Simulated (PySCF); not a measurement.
# 3-thiophenethiol: runs on many settings

Which settings matter for 3-thiophenethiol (`Sc1ccsc1`), and how do bad ones show?

Programs: PySCF 2.14.0, with density-fitted response routines of our own. Each step states its level of theory. These are calculated values for one molecule in the gas phase, unless marked as measured. Atoms are numbered from 0 throughout.

### 1 The molecule as given

10 atoms, charge 0, multiplicity 1; geometry from: GFN2-xTB.

Bonds of the start (Å): S0–C1 1.76, C1–C2 1.42, C2–C3 1.35, C3–S4 1.72, S4–C5 1.72, C5–C1 1.36, S0–H6 1.33, C2–H7 1.08, C3–H8 1.07, C5–H9 1.07.

### 2 NMR shieldings: PBE0/pcSseg-1

What the job is given:

```
{"job": {"kind": "nmr", "xc": "PBE0", "basis": "pcSseg-1"}, "charge": 0, "multiplicity": 1}
S      2.318143    -0.211306    -0.590877
C      0.615492     0.128911    -0.282131
C     -0.227917    -0.678314     0.524074
C     -1.488761    -0.186884     0.593133
S     -1.676804     1.260042    -0.315157
C     -0.029031     1.208468    -0.801947
H      2.352223    -1.323476     0.140216
H      0.099856    -1.573799     1.021375
H     -2.325862    -0.589995     1.126935
H      0.371545     1.971006    -1.438149
```

Level: GIAO PBE0/pcSseg-1 NMR shielding, non-relativistic, gas phase.

The run is started by

```bash
$ OMP_NUM_THREADS=1 python probes_run.py task.json out
```

The driver reads the jobs from task.json and runs them one after another.

Standard output:

```text
coarse grid: 10072 points
cycle   1  E = -950.6135328228  dE =  1.114e+00  |g| = 2.896e-01  |ddm| = 3.349e+00
cycle   2  E = -950.6072329727  dE =  6.300e-03  |g| = 3.334e-01  |ddm| = 6.633e-01
cycle   3  E = -950.6355490286  dE = -2.832e-02  |g| = 7.703e-02  |ddm| = 4.124e-01
cycle   4  E = -950.6370508998  dE = -1.502e-03  |g| = 2.987e-02  |ddm| = 1.280e-01
cycle   5  E = -950.6372539701  dE = -2.031e-04  |g| = 9.112e-03  |ddm| = 3.246e-02
cycle   6  E = -950.6372746389  dE = -2.067e-05  |g| = 1.910e-03  |ddm| = 1.069e-02
cycle   7  E = -950.6372753664  dE = -7.276e-07  |g| = 4.832e-04  |ddm| = 2.226e-03
final grid: 89816 points
cycle   8  E = -950.6781492757  dE = -1.488e-05  |g| = 8.946e-03  |ddm| = 3.035e-02
cycle   9  E = -950.6781199649  dE =  2.931e-05  |g| = 1.366e-02  |ddm| = 2.270e-02
cycle  10  E = -950.6781687299  dE = -4.876e-05  |g| = 1.529e-03  |ddm| = 1.578e-02
cycle  11  E = -950.6781693572  dE = -6.273e-07  |g| = 3.231e-04  |ddm| = 1.942e-03
cycle  12  E = -950.6781693825  dE = -2.526e-08  |g| = 6.351e-05  |ddm| = 3.271e-04
cycle  13  E = -950.6781693834  dE = -8.786e-10  |g| = 2.179e-05  |ddm| = 8.903e-05
converged SCF energy = -950.6781693834

GIAO shielding tensors (ppm)
atom      isotropic    diamagn.    paramagn.     s11        s22        s33       span
  0 S      533.895    1054.149    -520.255    312.259    492.731    796.694    484.435
  1 C       52.840     260.802    -207.962    -23.499     46.126    135.892    159.391
  2 C       54.358     251.364    -197.006    -23.409     56.980    129.502    152.910
  3 C       52.043     258.973    -206.931    -37.581     46.964    146.744    184.325
  4 S      267.123    1055.736    -788.612    125.843    287.268    388.259    262.416
  5 C       64.036     255.407    -191.372    -19.859     68.830    143.136    162.995
  6 H       27.870      29.125      -1.254     20.160     27.469     35.982     15.823
  7 H       24.947      32.196      -7.249     21.227     25.704     27.910      6.683
  8 H       24.606      30.639      -6.034     21.787     24.794     27.236      5.450
  9 H       25.104      31.236      -6.131     21.226     26.779     27.308      6.083
```

Run time: 14 s. Hardware: 1 thread of AMD EPYC 7B13, shared host; peak memory 0.66 GiB.

The references, computed at this level on geometries of the same kind, shield at (ppm): ¹H TMS 31.72, ¹³C TMS 186.9, ³³S CS2 504. Their shielding less the atom's gives the shift. The references are single molecules in the gas phase.

```
atoms                                         environment  σ (ppm)  δ (ppm)  δ scaled to CDCl3
   C3                 aromatic CH next to the ring sulfur     52.0    134.9              125.3
   C1                      aromatic carbon bearing sulfur     52.8    134.1              124.5
   C2                                         aromatic CH     54.4    132.6              127.5
   C5                 aromatic CH next to the ring sulfur     64.0    122.9              113.6
   H8  hydrogen on an aromatic CH next to the ring sulfur    24.61     7.11               6.81
   H7                          hydrogen on an aromatic CH    24.95     6.77               6.49
   H9  hydrogen on an aromatic CH next to the ring sulfur    25.10     6.61               6.34
   H6                          hydrogen on a thiol sulfur    27.87     3.85                  –
   S4                                aromatic ring sulfur      267      237                  –
   S0                                        thiol sulfur      534      -30                  –
```

The scaled column applies a straight-line fit of computed shieldings to shifts measured in CDCl3, with any fitted terms for Cl, Br or S neighbours (root-mean-square error 0.16 ppm for H, 1.9 ppm for C).

The run also stored atomic charges by several schemes (e):

```
atoms  Mulliken    IAO  Hirshfeld  ESP fit
   S0      0.03   0.02      -0.03    -0.25
   C1     -0.29  -0.13      -0.04     0.04
   C2      0.01  -0.19      -0.08    -0.27
   C3     -0.26  -0.31      -0.08    -0.15
   S4      0.26   0.35       0.11     0.04
   C5     -0.23  -0.35      -0.10    -0.29
```

Mayer bond orders: S0–C1 1.06, C1–C2 1.21, C2–C3 1.59, C3–S4 1.19, S4–C5 1.16, C5–C1 1.55.

Ring of atoms C1, C2, C3, S4, C5: NICS(0) -12.8, NICS(1) -11.0, NICS(1)zz -25.8 ppm (means of both faces).

The fields below are evaluated on a grid from the run's orbitals.

Frontier orbitals at PBE0/pcSseg-1, with the share of their density that lies nearest to each atom:

```
orbital  energy (eV)                                                  lies on
   HOMO        -6.29                                S0 40 %; C5 17 %; C1 13 %
   LUMO        -0.56  C3, C5 about 21 % each; S4 21 %; C1, C2 about 10 % each
```

ELF in a plane through or near 10 of the atoms.

Ten even steps from '0' (0.00) to '9' (1.00):
```
0000000000000000000000000000
0000000000000000000000000000
0000000000000000000000000000
0000000000000000000000000000
0000000000039985000000000000
0000013310189998000132000000
0000299991069998103999920000
0000399995028975547999950000
0000179994126471942999820000
0002453215756964622541000000
0014762576828230379740000000
0015898336557864533156410000
0003578751035255838378731000
0001244310158635764799730000
0000000000799995125786410000
0000000000899994001332100000
0000000000269951000000000000
0000000000000000000000000000
0000000000000000000000000000
0000000000000000000000000000
```
The map spans 10.1 Å across and 10.1 Å up, centred on the molecule. Atoms in the plane (x, y in Å): S0 (-2.4, -0.2), C1 (-0.6, -0.3), C2 (0.2, 0.9), C3 (1.5, 0.5), S4 (1.8, -1.2), C5 (0.1, -1.4), H6 (-2.5, 1.1), H7 (-0.1, 1.9), H8 (2.4, 1.2), H9 (-0.3, -2.4).

log10 of the density (e/Å³) in the same plane.

Values, 10 rows by 14 columns:
```
-4.0 -4.0 -4.0 -4.0 -4.0 -4.0 -4.0 -4.0 -4.0 -4.0 -4.0 -4.0 -4.0 -4.0
-4.0 -4.0 -4.0 -4.0 -4.0 -4.0 -3.8 -3.8 -4.0 -4.0 -4.0 -4.0 -4.0 -4.0
-4.0 -4.0 -3.5 -3.0 -2.9 -2.4 -1.6 -1.5 -2.2 -2.7 -2.8 -3.3 -4.0 -4.0
-4.0 -3.2 -2.0 -1.1 -1.0 -1.4 -0.2  0.0 -0.9 -1.0 -0.8 -1.5 -2.9 -4.0
-3.6 -2.4 -1.3 -0.1  0.0 -0.8 -0.1  1.4  0.3  0.5  0.1 -1.1 -2.5 -3.9
-3.2 -1.9 -0.7  0.5  1.4  0.2  1.3 -0.2 -0.3  0.1 -0.5 -1.5 -2.6 -3.9
-3.6 -2.3 -1.4 -0.8 -0.8 -0.9  0.1  1.4  0.1  1.6  0.1 -1.0 -2.2 -3.5
-4.0 -3.6 -2.8 -2.4 -2.3 -1.2  0.2 -0.2 -0.9 -0.8 -0.9 -1.7 -2.7 -4.0
-4.0 -4.0 -4.0 -4.0 -3.5 -2.2 -1.5 -1.7 -2.4 -2.5 -2.6 -3.0 -3.9 -4.0
-4.0 -4.0 -4.0 -4.0 -4.0 -4.0 -3.6 -3.7 -4.0 -4.0 -4.0 -4.0 -4.0 -4.0
```
The map spans 10.1 Å across and 10.1 Å up, centred on the molecule. Atoms in the plane (x, y in Å): S0 (-2.4, -0.2), C1 (-0.6, -0.3), C2 (0.2, 0.9), C3 (1.5, 0.5), S4 (1.8, -1.2), C5 (0.1, -1.4), H6 (-2.5, 1.1), H7 (-0.1, 1.9), H8 (2.4, 1.2), H9 (-0.3, -2.4).

On the surface of density 0.002 e/bohr³ the electrostatic potential runs from -0.88 V near S0 to 1.45 V near H6.

### 3 Excited states and response: PBE0/def2-SVPD

Same as in step 2 but for these lines:

```diff
@@ -1,2 +1,2 @@
-{"job": {"kind": "nmr", "xc": "PBE0", "basis": "pcSseg-1"}, "charge": 0, "multiplicity": 1}
+{"job": {"kind": "uv", "xc": "PBE0", "basis": "def2-SVPD", "nstates": 6, "ntriplets": 2}, "charge": 0, "multiplicity": 1}
 S      2.318143    -0.211306    -0.590877
```

With the program's defaults for keys left out, this is: TDDFT PBE0/def2-SVPD, vertical, gas phase, core orbitals frozen in the response.

Standard output:

```text
coarse grid: 10072 points
cycle   1  E = -950.2743971792  dE =  1.063e+00  |g| = 2.774e-01  |ddm| = 5.824e+00
cycle   2  E = -950.2644918379  dE =  9.905e-03  |g| = 3.407e-01  |ddm| = 1.368e+00
cycle   3  E = -950.2957549502  dE = -3.126e-02  |g| = 7.365e-02  |ddm| = 8.997e-01
cycle   4  E = -950.2971591997  dE = -1.404e-03  |g| = 2.946e-02  |ddm| = 2.134e-01
cycle   5  E = -950.2973700240  dE = -2.108e-04  |g| = 9.157e-03  |ddm| = 7.546e-02
cycle   6  E = -950.2973920881  dE = -2.206e-05  |g| = 1.661e-03  |ddm| = 1.848e-02
cycle   7  E = -950.2973927733  dE = -6.852e-07  |g| = 5.210e-04  |ddm| = 4.058e-03
final grid: 89816 points
cycle   8  E = -950.3921318977  dE = -1.347e-05  |g| = 9.123e-03  |ddm| = 1.070e-01
cycle   9  E = -950.3920974386  dE =  3.446e-05  |g| = 1.421e-02  |ddm| = 4.099e-02
cycle  10  E = -950.3921536247  dE = -5.619e-05  |g| = 1.664e-03  |ddm| = 3.084e-02
cycle  11  E = -950.3921544019  dE = -7.772e-07  |g| = 3.621e-04  |ddm| = 4.511e-03
cycle  12  E = -950.3921544352  dE = -3.338e-08  |g| = 6.186e-05  |ddm| = 9.020e-04
cycle  13  E = -950.3921544362  dE = -9.411e-10  |g| = 2.227e-05  |ddm| = 1.831e-04
converged SCF energy = -950.3921544362

Static polarisability (au): isotropic 83.968, principal 56.278 81.510 114.115

Singlet excitations
state   eV       nm        f      main configurations
  1   4.9275    251.6   0.07582   H->L 0.95
  2   4.9811    248.9   0.00232   H->L+1 0.88
  3   5.3593    231.3   0.00016   H->L+2 0.85, H->L+1 0.09
  4   5.9259    209.2   0.02273   H-1->L 0.74, H->L+4 0.21
  5   5.9655    207.8   0.02416   H->L+3 0.93
  6   6.1216    202.5   0.00028   H-1->L+1 0.81, H-1->L+2 0.11

Triplet excitations (Tamm-Dancoff, eV): 3.5639 4.3149
```

Run time: 15 s. Hardware: 1 thread of AMD EPYC 7B13, shared host; peak memory 0.71 GiB.

The orbitals next to the gap, with their largest atomic shares:

```
orbital     eV                      atoms
 HOMO−3  -9.92  S0 46 %, S4 19 %, C1 15 %
 HOMO−2  -8.73  S0 36 %, S4 22 %, C1 19 %
 HOMO−1  -7.35  C2 27 %, C3 22 %, S4 20 %
   HOMO  -6.33  S0 39 %, C5 16 %, C1 16 %
   LUMO  -0.64  C3 23 %, S4 22 %, C5 19 %
 LUMO+1   0.01  S0 37 %, S4 19 %, H6 18 %
 LUMO+2   0.32   S4 35 %, S0 33 %, C1 7 %
```

With each of the 6 states as a Gaussian band of 0.4 eV half-width at 1/e, the curve within the window shown has maxima at 251 nm (ε 3,200), 209 nm (ε 1,900) L/(mol cm). Beyond the last state computed it falls off for lack of states. The curve at chosen wavelengths:

nm, ε (L/mol/cm) and a bar:
```
      193        471 #
      197        913 ######
      200       1293 ##########
      204       1720 ###############
      208       1907 #################
      212       1805 ################
      215       1591 #############
      219       1255 ##########
      223       1016 #######
      226        970 #######
      230       1126 ########
      234       1503 ############
      238       2016 ##################
      241       2415 ######################
      245       2863 ###########################
      249       3124 ##############################
      253       3148 ##############################
      256       3017 #############################
      260       2686 #########################
      264       2247 ####################
      267       1893 #################
      271       1438 ############
      275       1041 #######
      279        722 ####
      282        534 ##
      286        347
```

Leading natural transition orbitals of singlet state 1: the hole lies on S0 45 %; C1, C5 about 13 % each; S4 12 %; the particle on C3 24 %; S4 21 %; C2, C5 about 14 % each.

Further results of this job:

```
           property  computed
  dipole moment (D)      1.25
polarisability (Å³)     12.44
 HOMO–LUMO gap (eV)      5.69
      −ε(HOMO) (eV)      6.33
```

(Continued in part 2 of 2.)
